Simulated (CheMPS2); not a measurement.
# DMRG/ANO-RCC-MB run of BClO (boron chloride oxide), part 2 of 2

CheMPS2 1.8.12. Earlier steps stand in the parts before.

## Step 3: The doublet cation: a single-point energy at DMRG/ANO-RCC-MB

The input, prepare.py:

```python
from pyscf import ao2mo, cc, dft, gto, mcscf, mp, scf
from pyscf.tools import fcidump

mol = gto.M(atom="""
O      1.92668917     1.14555198     1.18483938
B      0.21369023     0.12589355     0.13127927
Cl    -2.14037940    -1.27142663    -1.31611866
""", basis="ano-rcc-mb", unit="bohr", charge=1, spin=1, verbose=3, max_memory=2000)
print("nao: %d" % (mol.nao))
mf = scf.ROHF(mol)
mf.conv_tol = 1e-10
mf.max_cycle = 200
mf.kernel()
if not mf.converged:
    mf = mf.newton().run(mf.mo_coeff, mf.mo_occ)
print(f"reference energy: {mf.e_tot:.10f}")
# MP2, CCSD and CCSD(T) with the same frozen core
ref = scf.UHF(mol).run(mf.make_rdm1(), conv_tol=1e-10)
pt = mp.MP2(ref, frozen=7).run()
mycc = cc.CCSD(ref, frozen=7)
mycc.max_cycle = 150
mycc.kernel()
print(f"MP2 total energy: {pt.e_tot:.10f}")
if mycc.converged:
    print(f"CCSD total energy: {mycc.e_tot:.10f}")
    print(f"E(CCSD(T)): {mycc.e_tot + mycc.ccsd_t():.10f}")
# a few density functionals on the same geometry and basis
ks = dft.UKS(mol, xc="b3lyp").set(conv_tol=1e-9, verbose=3).run(mf.make_rdm1())
if ks.converged:
    print(f"E(B3LYP): {ks.e_tot:.8f}")
ks = dft.UKS(mol, xc="tpssh").set(conv_tol=1e-9, verbose=3).run(mf.make_rdm1())
if ks.converged:
    print(f"E(TPSSh): {ks.e_tot:.8f}")
ks = dft.UKS(mol, xc="tpss").set(conv_tol=1e-9, verbose=3).run(mf.make_rdm1())
if ks.converged:
    print(f"E(TPSS): {ks.e_tot:.8f}")
ks = dft.UKS(mol, xc="hse06").set(conv_tol=1e-9, verbose=3).run(mf.make_rdm1())
if ks.converged:
    print(f"E(HSE06): {ks.e_tot:.8f}")
# natural orbitals of MP2 give a compact matrix product state
occ_no, mo = mcscf.addons.make_natural_orbitals(mp.MP2(mf.to_uhf(), frozen=7).run())
mf.mo_coeff = mo
# write the integrals of the correlated orbitals
cas = mcscf.CASCI(mf, 12, 15)
h1, ecore = cas.get_h1eff()
fcidump.from_integrals("FCIDUMP", h1, cas.get_h2eff(), 12, 15, nuc=ecore, ms=1)
# exact diagonalisation in the same space
ci = mcscf.CASCI(mf, 12, (8, 7))
ci.fix_spin_(ss=0.75)
ci.fcisolver.conv_tol = 1e-10
ci.fcisolver.max_cycle = 200
ci.kernel()
print(f"exact diagonalisation: {ci.e_tot:.10f}")
```

The input, chemps2.input:

```
FCIDUMP = FCIDUMP
GROUP = 0
MULTIPLICITY = 2
NELECTRONS = 15
IRREP = 0
EXCITATION = 0
SWEEP_STATES = 50, 75, 100, 100
SWEEP_ENERGY_CONV = 1e-04, 1e-04, 1e-04, 1e-06
SWEEP_MAX_SWEEPS = 3, 4, 3, 6
SWEEP_NOISE_PREFAC = 0.05, 0.05, 0.005, 0.0
SWEEP_DVDSON_RTOL = 1e-04, 1e-04, 1e-04, 1e-05
NOCC = 0
NACT = 12
NVIR = 0
MOLCAS_FIEDLER = TRUE
PRINT_CORR = FALSE
TMP_FOLDER = .
```

Run with:

```console
$ python prepare.py && chemps2 --file=chemps2.input
```

The log of the run:

```text
$ python prepare.py
nao: 19
SCF not converged.
SCF energy = -558.008188950599
converged SCF energy = -558.050324220989
reference energy: -558.0503242210
converged SCF energy = -558.053150696032  <S^2> = 0.7792601  2S+1 = 2.0290491
E(UMP2) = -558.126829804965  E_corr = -0.0736791089334028
E(SCS-UMP2) = -558.126012279285  E_corr = -0.0728615832530239
E(UCCSD) = -558.1535140059844  E_corr = -0.1003633099527097
MP2 total energy: -558.1268298050
CCSD total energy: -558.1535140060
UCCSD(T) correction = -0.00618474368722142
E(CCSD(T)): -558.1596987497
converged SCF energy = -559.268069104599  <S^2> = 0.76787691  2S+1 = 2.0177977
E(B3LYP): -559.26806910
converged SCF energy = -559.269389575522  <S^2> = 0.76533909  2S+1 = 2.0152807
E(TPSSh): -559.26938958
converged SCF energy = -559.29271007592  <S^2> = 0.75966529  2S+1 = 2.009642
E(TPSS): -559.29271008
converged SCF energy = -559.011919202388  <S^2> = 0.77253867  2S+1 = 2.0224131
E(HSE06): -559.01191920
E(UMP2) = -558.121240665556  E_corr = -0.0709164445670471
E(SCS-UMP2) = -558.120665512061  E_corr = -0.0703412910718585
CASCI E = -558.160559537135  E(CI) = -55.3262958091325  S^2 = 0.7500000
exact diagonalisation: -558.1605595371

$ chemps2 --file=chemps2.input

Running chemps2 version 1.8.12 () with the following options:

   FCIDUMP            = FCIDUMP
   GROUP              = c1
   MULTIPLICITY       = 2
   NELECTRONS         = 15
   IRREP              = A
   EXCITATION         = 0
   SWEEP_STATES       = [ 50 ; 75 ; 100 ; 100 ]
   SWEEP_ENERGY_CONV  = [ 0.0001 ; 0.0001 ; 0.0001 ; 1e-06 ]
   SWEEP_MAX_SWEEPS   = [ 3 ; 4 ; 3 ; 6 ]
   SWEEP_NOISE_PREFAC = [ 0.05 ; 0.05 ; 0.005 ; 0 ]
   SWEEP_DVDSON_RTOL  = [ 0.0001 ; 0.0001 ; 0.0001 ; 1e-05 ]
   NOCC               = [ 0 ]
   NACT               = [ 12 ]
   NVIR               = [ 0 ]
   MOLCAS_2RDM        =
   MOLCAS_3RDM        =
   MOLCAS_F4RDM       =
   MOLCAS_FOCK        =
   MOLCAS_FIEDLER     = TRUE
   MOLCAS_MPS         = FALSE
   MOLCAS_STATE_AVG   = FALSE
   PRINT_CORR         = FALSE
   TMP_FOLDER         = .

CheMPS2::Hamiltonian : Reading FCIDUMP file FCIDUMP
CheMPS2::Hamiltonian : Finished reading FCIDUMP file FCIDUMP
   EdmistonRuedenberg::FiedlerGlobal : Cost function at start = 101.783786039873
   EdmistonRuedenberg::FiedlerGlobal : Cost function at end   = 57.0767711821427
   EdmistonRuedenberg::FiedlerGlobal : Reordering = [ 2, 4, 0, 5, 10, 9, 8, 11, 6, 3, 7, 1 ].

   CheMPS2: a spin-adapted implementation of DMRG for ab initio quantum chemistry

   Stats: nIt(DAVIDSON) = 22
Energy at sites (10, 11) is -554.589611257444
   Stats: nIt(DAVIDSON) = 27
Energy at sites (9, 10) is -555.25750314013
   Stats: nIt(DAVIDSON) = 17
Energy at sites (8, 9) is -555.818856764437
   Stats: nIt(DAVIDSON) = 28
Energy at sites (7, 8) is -556.352071628001
   Stats: nIt(DAVIDSON) = 17
Energy at sites (6, 7) is -557.081857052234
   Stats: nIt(DAVIDSON) = 16
Energy at sites (5, 6) is -557.396862289331
   Stats: nIt(DAVIDSON) = 19
Energy at sites (4, 5) is -558.090434876222
   Stats: nIt(DAVIDSON) = 11
Energy at sites (3, 4) is -558.117692458765
   Stats: nIt(DAVIDSON) = 5
Energy at sites (2, 3) is -558.11443266927
   Stats: nIt(DAVIDSON) = 1
Energy at sites (1, 2) is -558.114432669269
******************************************************************
***  Information on left sweep 0 of instruction 0:
***     Elapsed wall time        = 4.694103 seconds
***     Minimum energy           = -558.117692458765
***     Maximum discarded weight = 0
******************************************************************
   Stats: nIt(DAVIDSON) = 1
Energy at sites (0, 1) is -558.11443266927
   Stats: nIt(DAVIDSON) = 1
Energy at sites (1, 2) is -558.114432669269
   Stats: nIt(DAVIDSON) = 1
Energy at sites (2, 3) is -558.114432669269
   Stats: nIt(DAVIDSON) = 9
Energy at sites (3, 4) is -558.117692460434
   Stats: nIt(DAVIDSON) = 10
Energy at sites (4, 5) is -558.119820734932
   Stats: nIt(DAVIDSON) = 10
Energy at sites (5, 6) is -558.122245017177
   Stats: nIt(DAVIDSON) = 8
Energy at sites (6, 7) is -558.12381519489
   Stats: nIt(DAVIDSON) = 15
Energy at sites (7, 8) is -558.14201410161
   Stats: nIt(DAVIDSON) = 5
Energy at sites (8, 9) is -558.141762257568
   Stats: nIt(DAVIDSON) = 1
Energy at sites (9, 10) is -558.141762257568
******************************************************************
***  Information on right sweep 0 of instruction 0:
***     Elapsed wall time        = 1.97735 seconds
***     Minimum energy           = -558.14201410161
***     Maximum discarded weight = 7.91456651537142e-05
***     Energy difference with respect to previous leftright sweep = 558.141762257568
******************************************************************
[... 10 site updates ...]
******************************************************************
***  Information on left sweep 1 of instruction 0:
***     Elapsed wall time        = 1.678097 seconds
***     Minimum energy           = -558.154627419118
***     Maximum discarded weight = 0.000237168330538716
******************************************************************
[... 10 site updates ...]
******************************************************************
***  Information on right sweep 1 of instruction 0:
***     Elapsed wall time        = 1.295406 seconds
***     Minimum energy           = -558.156378057327
***     Maximum discarded weight = 0.000308911730666497
***     Energy difference with respect to previous leftright sweep = 0.0140398373903281
******************************************************************
[... 10 site updates ...]
******************************************************************
***  Information on left sweep 2 of instruction 0:
***     Elapsed wall time        = 1.206268 seconds
***     Minimum energy           = -558.156602771251
***     Maximum discarded weight = 0.000336106143286379
******************************************************************
[... 10 site updates ...]
******************************************************************
***  Information on right sweep 2 of instruction 0:
***     Elapsed wall time        = 1.245416 seconds
***     Minimum energy           = -558.156727460683
***     Maximum discarded weight = 0.000327608460963903
***     Energy difference with respect to previous leftright sweep = 0.000228988287972243
******************************************************************
***  Information on completed instruction 0:
***     The reduced virtual dimension DSU(2)               = 50
***     The total number of reduced MPS variables          = 6564
***     Minimum energy encountered during all instructions = -558.156727460683
***     Minimum energy encountered during the last sweep   = -558.156727460683
***     Maximum discarded weight during the last sweep     = 0.000327608460963903
******************************************************************
[... 10 site updates ...]
******************************************************************
***  Information on left sweep 0 of instruction 1:
***     Elapsed wall time        = 1.423513 seconds
***     Minimum energy           = -558.158401060315
***     Maximum discarded weight = 9.54462592661673e-05
******************************************************************
[... 10 site updates ...]
******************************************************************
***  Information on right sweep 0 of instruction 1:
***     Elapsed wall time        = 1.747732 seconds
***     Minimum energy           = -558.158864654791
***     Maximum discarded weight = 0.000161438238502815
***     Energy difference with respect to previous leftright sweep = 0.00249025751804766
******************************************************************
[... 10 site updates ...]
******************************************************************
***  Information on left sweep 1 of instruction 1:
***     Elapsed wall time        = 1.692149 seconds
***     Minimum energy           = -558.158979187863
***     Maximum discarded weight = 0.000163074989341894
******************************************************************
[... 10 site updates ...]
******************************************************************
***  Information on right sweep 1 of instruction 1:
***     Elapsed wall time        = 1.854766 seconds
***     Minimum energy           = -558.159091936516
***     Maximum discarded weight = 0.00016538655467351
***     Energy difference with respect to previous leftright sweep = 0.00010323825767955
******************************************************************
[... 10 site updates ...]
******************************************************************
***  Information on left sweep 2 of instruction 1:
***     Elapsed wall time        = 1.763424 seconds
***     Minimum energy           = -558.159091801655
***     Maximum discarded weight = 0.000165519793157051
******************************************************************
[... 10 site updates ...]
******************************************************************
***  Information on right sweep 2 of instruction 1:
***     Elapsed wall time        = 1.861796 seconds
***     Minimum energy           = -558.159091827958
***     Maximum discarded weight = 0.000165438169974692
***     Energy difference with respect to previous leftright sweep = 6.8408780862228e-08
******************************************************************
***  Information on completed instruction 1:
***     The reduced virtual dimension DSU(2)               = 75
***     The total number of reduced MPS variables          = 12293
***     Minimum energy encountered during all instructions = -558.159091936516
***     Minimum energy encountered during the last sweep   = -558.159091827958
***     Maximum discarded weight during the last sweep     = 0.000165438169974692
******************************************************************
[... 10 site updates ...]
******************************************************************
***  Information on left sweep 0 of instruction 2:
***     Elapsed wall time        = 2.021675 seconds
***     Minimum energy           = -558.159427684639
***     Maximum discarded weight = 6.04911717805403e-05
******************************************************************
[... 10 site updates ...]
******************************************************************
***  Information on right sweep 0 of instruction 2:
***     Elapsed wall time        = 2.517519 seconds
***     Minimum energy           = -558.159890177623
***     Maximum discarded weight = 0.0001163026452599
***     Energy difference with respect to previous leftright sweep = 0.000950090033256856
******************************************************************
[... 10 site updates ...]
******************************************************************
***  Information on left sweep 1 of instruction 2:
***     Elapsed wall time        = 2.234275 seconds
***     Minimum energy           = -558.159928728368
***     Maximum discarded weight = 0.000118907327587893
******************************************************************
[... 10 site updates ...]
******************************************************************
***  Information on right sweep 1 of instruction 2:
***     Elapsed wall time        = 2.426896 seconds
***     Minimum energy           = -558.159969503478
***     Maximum discarded weight = 0.000117302581375767
***     Energy difference with respect to previous leftright sweep = 5.20546565212499e-05
******************************************************************
***  Information on completed instruction 2:
***     The reduced virtual dimension DSU(2)               = 100
***     The total number of reduced MPS variables          = 19485
***     Minimum energy encountered during all instructions = -558.159969503478
***     Minimum energy encountered during the last sweep   = -558.159969503478
***     Maximum discarded weight during the last sweep     = 0.000117302581375767
******************************************************************
[... 10 site updates ...]
******************************************************************
***  Information on left sweep 0 of instruction 3:
***     Elapsed wall time        = 3.392646 seconds
***     Minimum energy           = -558.159980308212
***     Maximum discarded weight = 0.000118099009112598
******************************************************************
[... 10 site updates ...]
******************************************************************
***  Information on right sweep 0 of instruction 3:
***     Elapsed wall time        = 3.22917 seconds
***     Minimum energy           = -558.159981336399
***     Maximum discarded weight = 0.000118263122166755
***     Energy difference with respect to previous leftright sweep = 6.64190224597405e-07
******************************************************************
***  Information on completed instruction 3:
***     The reduced virtual dimension DSU(2)               = 100
***     The total number of reduced MPS variables          = 19485
***     Minimum energy encountered during all instructions = -558.159981336399
***     Minimum energy encountered during the last sweep   = -558.159981336399
***     Maximum discarded weight during the last sweep     = 0.000118263122166755
******************************************************************
```

It took 71 s on 1 thread of Arm Neoverse V1, shared host; peak memory 0.21 GiB.

## Step 4: Results

The summary covers parts 1 to 2.

At DMRG/ANO-RCC-MB, 7 core orbitals frozen:

| quantity | value |
| --- | --- |
| run 1, DMRG/ANO-RCC-MB: total energy | -558.67142 Eh |
| run 1, DMRG/ANO-RCC-MB: T1 diagnostic of the CCSD step | 0.017 |
| doublet cation: total energy | -558.15998 Eh |
| vertical ionisation energy (to the doublet cation) | 13.917 eV |

**Reading.** The vertical ionisation energy comes to 13.92 eV (1343 kJ/mol). In a minimal basis such a difference can be off by several eV, whatever the method. The basis (run 1, DMRG/ANO-RCC-MB) was made for a relativistic Hamiltonian, but the run is non-relativistic. The basis (doublet cation) was made for a relativistic Hamiltonian, but the run is non-relativistic.
